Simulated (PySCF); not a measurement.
Gas-phase reaction: 5 C2HF3 + F2 ⇌ 4 C2F4 + C2H5F

Method: PySCF energies (xtb for GFN2) plus ideal-gas RRHO corrections (1 bar). † marks an energy on the PBE0/def2-TZVP geometry and frequencies; other levels use their own. CCSD(T) freezes the core. All species are closed-shell singlets. CCSD(T) isn't extrapolated to the basis-set limit.

GFN2-xTB gives ΔH°(298 K) = -389 kJ.

Problem. What do PBE0/def2-SVP†, ωB97X-V/def2-TZVP†, CCSD(T)/def2-SVP† give?

Solution. PBE0/def2-SVP†: -532 kJ; ωB97X-V/def2-TZVP†: -499 kJ; CCSD(T)/def2-SVP†: -492 kJ. For scale, ΔH°(298 K) is -389 kJ at this level, -491 kJ at ωB97M-V/def2-TZVP†, and runs from -549 to -389 kJ over the 20 levels computed († marks an energy on the PBE0/def2-TZVP geometry).
